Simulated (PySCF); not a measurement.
HCl, charge -1, doublet, at the geometry of the source list (a state made from the parent by changing its charge; the spin is typed, not shown lowest) (in this run its highest filled SCF level lies above zero, so its values depend strongly on the basis, on diffuse functions most of all). Base run: PBE0/def2-TZVP (PySCF).

Input for PySCF:
```python
from pyscf import gto, scf, dft

mol = gto.Mole()
mol.atom = '''
    Cl    0.63810000    0.00000000    0.00000000
    H    -0.63810000    0.00000000    0.00000000
'''
mol.basis = 'def2-tzvp'
mol.charge = -1
mol.spin = 1
mol.verbose = 4
mol.build()

mf = dft.UKS(mol)
mf.xc = 'pbe0'
mf.kernel()
```

The base run was repeated with changes; each row names its change, and settings that it needs were set with it.

```tsv
change	ΔE vs base (mEh)	fitting functions
base	0.000	-
auxbasis = cc-pvdz-jkfit	-0.348	135
only_dfj = on; auxbasis = def2-universal-jfit	-0.605	62
auxbasis = def2-svp-ri	-568.0	76
auxbasis = autoaux	-0.015	263
auxbasis = cc-pvtz-ri	-10.392	152
auxbasis = even-tempered beta=1.6	-0.016	364
auxbasis = cc-pvqz-jkfit	-0.191	199
auxbasis = def2-universal-jkfit	-0.127	146
auxbasis = default (with mf = mf.density_fit())	-0.127	146
```

A fitting set is made for a task (jfit for Coulomb, jkfit for Coulomb and exchange, ri for correlation) and for a family of orbital bases.

Open shells are given as the SCF converged; they aren't shown to be the lowest states, and a large step between rows can be another state.
